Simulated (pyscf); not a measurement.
Elementary routes open to propyne (HC≡C–CH₃) + hydrogen fluoride (HF) in the gas phase (singlet surface):
A. H₃C–CH=CH–F (F–H broken; C–H, C–F formed)
B. allene (H₂C=C=CH₂) + hydrogen fluoride (HF) (C–H, F–H broken; C–H, F–H formed)

Structures and frequencies: ωB97X-D3(BJ)/def2-SVP in PySCF. Correlated levels are frozen-core, on RHF or UHF. ΔMP2 is the change of the MP2 total energy from the triple- to the quadruple-zeta basis.

Q: Rank the routes by free-energy barrier at 298 K, lowest first, for CCSD(T)/def2-TZVPP + ΔMP2(QZVPP) energies (ideal gas, 1 atm, RRHO with modes under 100 cm⁻¹ raised to 100, one conformer, R ln 2 for chiral ones without a mode under 150 cm⁻¹).

A: B (56.5 kcal/mol), A (60.3 kcal/mol)

Route B is the fastest of these, ahead of the next by 3.8 kcal/mol. The most stable products are those of A (ΔG = -10.4 kcal/mol), whose barrier is 3.8 kcal/mol higher: the kinetic and the thermodynamic product differ. At 1200 K B is still the fastest. A: On the reactant side the descent ends in a complex, 6.3 kcal/mol under the separated species and 54.0 kcal/mol under the saddle at ωB97X-D3(BJ)/def2-TZVP. B: On the reactant side the descent ends in a complex, 6.5 kcal/mol under the separated species and 52.3 kcal/mol under the saddle at ωB97X-D3(BJ)/def2-TZVP. On the product side the descent ends in a complex, 5.1 kcal/mol under the separated species and 51.1 kcal/mol under the saddle at ωB97X-D3(BJ)/def2-TZVP. Only these routes are compared; each barrier is that of the saddle found, and lower ones may exist. The CCSD(T) − MP2 part came from the unnamed code, without density fitting, on the same reference.
